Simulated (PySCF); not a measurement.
# Partners of water

Gas-phase complexes of water, each in one structure from a short search with a few starts, optimised by PBE0-D3(BJ)/def2-SVPD or PBE0-D3(BJ)/def2-TZVPD; other ways of binding may lie lower. Energies in kcal/mol, wB97M-D3(BJ)/def2-TZVPD, counterpoise-corrected (PySCF): interaction is complex less parts frozen as they stand in it, binding adds what it costs to deform them. Contacts are written partner···water; electrostatic, Pauli and orbital are terms of the uncorrected same energy, whose rest is dispersion or correlation.

2 other partners are left out, for which the search missed the form known or expected to bind best.

Frequency runs check only 3 of the 5 structures; an imaginary mode is left, so that the point isn't a minimum, in the complex with gallane (87i cm⁻¹), the complex with fluoroform (19i cm⁻¹). 2 further partners within 0.25 kcal/mol of a listed one are not ranked.

**Question.** Order these partners of water by binding energy, strongest first: ammonia, fluorosilane, acetonitrile, gallane, fluoroform.

**Answer.** gallane (-12.9), ammonia (-6.5), acetonitrile (-4.8), fluorosilane (-4.2), fluoroform (-3.3).
| partner | contact | distance (Å) | binding | interaction | electrostatic | Pauli | orbital |
| --- | --- | --- | --- | --- | --- | --- | --- |
| gallane | Ga···O | 2.20 | -12.9 | -14.7 | -33.6 | 35.1 | -15.3 |
| ammonia | N···H | 1.93 | -6.5 | -6.6 | -12.4 | 11.7 | -5.2 |
| acetonitrile | N···H | 2.39 | -4.8 | -4.9 | -6.0 | 3.8 | -1.7 |
| fluorosilane | Si···O | 2.71 | -4.2 | -4.6 | -9.8 | 10.4 | -4.2 |
| fluoroform | H···O | 2.16 | -3.3 | -3.3 | -5.3 | 4.0 | -1.6 |

Timing: 10 timed runs behind this (inputs of 5 to 9 atoms) needed 19 s to 5.4 min of wall time each (median 40 s), on one thread of various AMD EPYC, Arm Neoverse and Intel Xeon processors. The hosts were shared, so the times are rough.
